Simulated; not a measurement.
We consider CsCl-type TlBr, described by r²SCAN (plane waves, PAW).

Run with plane-wave cutoff 560 eV, 8×8×8 k mesh, Fermi–Dirac smearing 0.01 eV, scalar-relativistic PAW data made under PBE.

Pressure at four volumes; x = ln(V/31.923 Å³). One pressure is withheld.

```
V (Å³/atom)        x  P (GPa)
-----------  -------  -------
30.008       -0.0619    1.777
31.923        0.0000   -0.001
33.200        0.0392   -0.874
33.839        0.0583        ?
```

Pass a parabola P(x) through the three rows shown, estimate the bulk modulus and its pressure derivative near zero pressure, and predict the withheld pressure.

Slopes between the rows: (-0.001 − (1.777))/(0.0000 − (-0.0619)) = -28.72 and (-0.874 − (-0.001))/(0.0392 − (0.0000)) = -22.27 GPa. Their difference over the span 0.1011 is c = 6.45/0.1011 = 63.8 GPa, so P(x) = 1.777 + (-28.72)(x − (-0.0619)) + 63.8 (x − (-0.0619))(x − (0.0000)). At the middle row B = −dP/dx = −[-28.72 + 63.8 × 0.0619] = 24.8 GPa, and B′ = dB/dP = 2c/B = 5.1. At x = 0.0583 the parabola gives -1.228 GPa; the run gives -1.236 GPa. The Birch–Murnaghan fit to the energies at all volumes has B0 = 24.6 GPa and B′ = 5.1.

Spin–orbit coupling is not included; it can shift volumes and moduli of such heavy elements.
